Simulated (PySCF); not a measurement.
All of these have the formula C5H6O. Computed with PySCF, TDDFT wB97X-D/def2-SVPD, vertical, gas phase, core orbitals frozen in the response. Geometries: PBE0-D3(BJ)/def2-SVP; one conformer of each isolated species. Triplets are in the Tamm–Dancoff approximation.

A. `CC1=COC=C1`
B. `C=CC(=C)C=O`
C. `C1=COC=CC1`
D. `O(C)/C=C/C#C`

Lowest singlet levels (six at most, fewer where fewer were computed) with oscillator strengths:

1. 5.12 eV (f 0.016); 6.11 eV (f 0.016); 6.93 eV (f 0.001); 6.93 eV (f 0.035); 7.23 eV (f 0.011); 7.64 eV (f 0.002); T1 3.81 eV
2. 6.26 eV (f 0.150); 6.69 eV (f 0.000); 6.90 eV (f 0.007); 7.30 eV (f 0.014); 7.64 eV (f 0.034); 7.94 eV (f 0.004); T1 4.16 eV
3. 5.56 eV (f 0.360); 5.75 eV (f 0.000); 5.94 eV (f 0.000); 6.53 eV (f 0.002); 7.04 eV (f 0.004); 7.29 eV (f 0.048); T1 3.55 eV
4. 3.69 eV (f 0.000); 4.92 eV (f 0.152); 6.08 eV (f 0.004); 6.21 eV (f 0.435); 6.90 eV (f 0.110); 7.20 eV (f 0.000); T1 2.91 eV

Question: Match each spectrum to its molecule.

Answer: 1 = C, 2 = A, 3 = D, 4 = B.
- A: S1 at 6.26 eV, HOMO→LUMO (96%); Löwdin shares by element: HOMO carbon 82% or more (atoms not listed hold the other 18%); LUMO carbon 54% or more, oxygen 19% (atoms not listed hold the other 26%); HOMO -8.33 and LUMO 2.12 eV; point group Cs, 1 of its 6 listed states under f = 0.0005.
- B: S1 at 3.69 eV, HOMO-1→LUMO (86%), HOMO-1→LUMO+1 (11%); Löwdin shares by element: HOMO carbon 85% or more; LUMO carbon 63% or more, oxygen 15% (atoms not listed hold the other 22%); HOMO -9.08 and LUMO -0.36 eV.
- C: S1 at 5.12 eV, HOMO→LUMO (99%); Löwdin shares by element: HOMO carbon 45% or more, oxygen 22% (atoms not listed hold the other 33%); LUMO carbon 72% or more (atoms not listed hold the other 28%); HOMO -7.93 and LUMO 1.85 eV; point group C2v.
- D: S1 at 5.56 eV, HOMO→LUMO (87%); Löwdin shares by element: HOMO carbon 78% or more (atoms not listed hold the other 22%); LUMO carbon 77% or more (atoms not listed hold the other 23%); HOMO -8.15 and LUMO 1.38 eV; point group Cs, 2 of its 6 listed states under f = 0.0005.

Cost: 4 timed runs behind this (TDDFT wB97X-D/def2-SVPD; inputs of 12 atoms) needed 36 to 96 s of wall time each, on one thread (processor not recorded).
